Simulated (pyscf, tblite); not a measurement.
## Routes from Cl–Ge•(Cl)–Cl (SMILES [Cl][Ge]([Cl])[Cl]) + HCl (SMILES Cl)

Candidate steps break at most two bonds and form at most two. Each was searched with GFN2-xTB (tblite) first. Structures and frequencies: ωB97X-D3(BJ)/def2-SVP in PySCF. Energies: ωB97M-D3(BJ)/def2-TZVP, kcal/mol, from the separated reactants, doublet surface; ΔG‡ with ideal gas, 1 atm, RRHO with modes under 100 cm⁻¹ raised to 100, one conformer, R ln 2 for chiral ones without a mode under 150 cm⁻¹.

```csv
products,type,ΔE‡,ΔE,ΔG‡ 298 K,ΔG‡ 900 K,ν‡ (cm⁻¹)
HCl + Cl–Ge•(Cl)–Cl,four-centre exchange,18.4,0.0,26.6,46.0,439i
Cl–Ge(Cl)(Cl)–Cl + H•,atom transfer,26.5,+15.2,33.0,51.3,1162i
```

Candidates for which no direct saddle was found, with how the search ended (this doesn't prove that none exists):
- HCl + Cl–Ge:–Cl + Cl•: saddle found joins the same species on both sides

Plain bond fissions and candidates not yet searched are not listed, and one of them may be faster. Each barrier is that of the saddle found; lower ones may exist. Elements up to Kr have no core potential and no relativistic terms here.
